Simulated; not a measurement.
System: fcc Ca. Method: PBE (PAW).

Settings: plane-wave cutoff 520 eV, 20×20×20 k mesh, Fermi–Dirac smearing of 0.043 eV width, scalar-relativistic PAW data made under PBE.

Computed at the level's own relaxed cell.

Hill averages of the elastic tensor: K = 17.4 GPa, G = 8.5 GPa. Volume 42.183 Å³/atom, mean atomic mass 40.078 u.

Question: Work out the density, the sound velocities of a polycrystal and the elastic Debye temperature at this level.

Answer: ρ = 1.66054 × 40.078/42.183 = 1.578 g/cm³. v_l = √[(K + 4G/3)/ρ] = 4.267 km/s and v_t = √(G/ρ) = 2.321 km/s. The mean follows from 3/v_m³ = 1/v_l³ + 2/v_t³: v_m = 2.589 km/s. Θ_D = (ħ/k_B) v_m (6π²/V)^(1/3) = 76.38 K Å s/km × 2.589 × 1.1197 Å⁻¹ = 221 K, counting all atoms of the cell.
